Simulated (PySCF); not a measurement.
Gas-phase reaction: Cl2 + 3 C2H6 ⇌ t-C2H2Cl2 + 4 CH4

Method: PySCF energies plus ideal-gas RRHO corrections (1 bar). † marks an energy on the PBE0/def2-TZVP geometry and frequencies; other levels use their own. MP2 and CCSD(T) freeze the core. 6-31G* has spherical d functions here. All species are closed-shell singlets. MP2 isn't extrapolated to the basis-set limit; its ΔH°(298 K) is -49.2 kJ in def2-SVP and -53.3 kJ in def2-TZVPP. CCSD(T) isn't extrapolated to the basis-set limit; its ΔH°(298 K) is -42.7 kJ in def2-SVP and -46.4 kJ in def2-TZVPP. The harmonic model lacks anharmonicity and excited electronic states, which grow with temperature; levels with a mode under 35 cm⁻¹ are left out. Internal rotation in C2H6 is treated as a harmonic vibration of one conformer, which makes the entropy rough.

```json
[
 {"level": "CCSD(T)/def2-TZVPP†", "ΔE electronic, kJ": "-24", "ΔH°(298 K), kJ": "-46", "ΔS°(298 K), J/K": "129", "ΔG°(2500 K), kJ": "-361"},
 {"level": "HF/6-31G*", "ΔE electronic, kJ": "-32", "ΔH°(298 K), kJ": "-54", "ΔS°(298 K), J/K": "128", "ΔG°(2500 K), kJ": "-370"},
 {"level": "MP2/def2-SVP†", "ΔE electronic, kJ": "-27", "ΔH°(298 K), kJ": "-49", "ΔS°(298 K), J/K": "129", "ΔG°(2500 K), kJ": "-364"},
 {"level": "MP2/def2-TZVPP†", "ΔE electronic, kJ": "-31", "ΔH°(298 K), kJ": "-53", "ΔS°(298 K), J/K": "129", "ΔG°(2500 K), kJ": "-368"},
 {"level": "LDA/def2-TZVP†", "ΔE electronic, kJ": "8", "ΔH°(298 K), kJ": "-14", "ΔS°(298 K), J/K": "129", "ΔG°(2500 K), kJ": "-329"},
 {"level": "ωB97M-V/def2-TZVP†", "ΔE electronic, kJ": "-15", "ΔH°(298 K), kJ": "-37", "ΔS°(298 K), J/K": "129", "ΔG°(2500 K), kJ": "-352"},
 {"level": "ωB97X-V/def2-TZVP†", "ΔE electronic, kJ": "-9", "ΔH°(298 K), kJ": "-31", "ΔS°(298 K), J/K": "129", "ΔG°(2500 K), kJ": "-345"}
]
```
ΔH° is lowest at HF/6-31G* and highest at LDA/def2-TZVP†. No reference value is set beside these.
